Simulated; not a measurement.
Start from `ClC1CO1` and change one atom or group to get `Cl[C@H]1O[C@@H]1Cl`.

PBE0-D4/def2-TZVP geometries, multiplicity 1.

| property | `ClC1CO1` |
| --- | --- |
| HOMO energy (ωB97M-V/def2-TZVPP) / eV | -10.65 |
| size of the dipole moment (B3LYP/def2-TZVPP) / D | 2.15 |
| HOMO energy (PBE/def2-TZVPP) / eV | -6.85 |
| size of the dipole moment (PBE/def2-TZVPP) / D | 2.02 |
| size of the dipole moment (ωB97M-V/def2-TZVPP) / D | 2.16 |
| HOMO–LUMO gap (PBE/def2-TZVPP) / eV | 6.59 |

**Question.** Give the same properties after the change, and the shifts. (Estimate.)

**Answer.** The program gave:
```json
{"property": "HOMO energy (ωB97M-V/def2-TZVPP) / eV", "`Cl[C@H]1O[C@@H]1Cl`": "-10.75", "shift": "-0.10"}
{"property": "size of the dipole moment (B3LYP/def2-TZVPP) / D", "`Cl[C@H]1O[C@@H]1Cl`": "0.97", "shift": "-1.18"}
{"property": "HOMO energy (PBE/def2-TZVPP) / eV", "`Cl[C@H]1O[C@@H]1Cl`": "-7.14", "shift": "-0.29"}
{"property": "size of the dipole moment (PBE/def2-TZVPP) / D", "`Cl[C@H]1O[C@@H]1Cl`": "0.82", "shift": "-1.20"}
{"property": "size of the dipole moment (ωB97M-V/def2-TZVPP) / D", "`Cl[C@H]1O[C@@H]1Cl`": "0.99", "shift": "-1.17"}
{"property": "HOMO–LUMO gap (PBE/def2-TZVPP) / eV", "`Cl[C@H]1O[C@@H]1Cl`": "6.44", "shift": "-0.15"}
```

With PBE0 the HOMO falls by 0.17 eV and the LUMO falls by 0.39 eV, so the gap narrows by about 0.22 eV. PBE moves the HOMO by -0.29 eV and ωB97M-V by -0.10 eV. Dipoles are sizes alone; their direction can turn.

B3LYP here is the variant with VWN-RPA as its local correlation; programs differ in this.

Positive LUMOs are unbound, so they and the gaps depend on the basis.

Wall times of runs on species here (7 atoms): PBE0-D4/def2-TZVPP single point (2 runs), 1.5 to 4.7 s each; B97M-V/def2-TZVPP single point (2 runs), 4.5 to 14 s each; wB97M-V/def2-TZVPP single point (2 runs), 4.8 to 17 s each; PBE0-D4/def2-TZVP relaxation (2 runs), 11 to 43 s each; PBE0-D4/def2-TZVP vibrational analysis (2 runs), 45 to 86 s each. They ran on 2 to 4 threads of Arm Neoverse V1 (where recorded). Some hosts were shared, and the program was a development build.
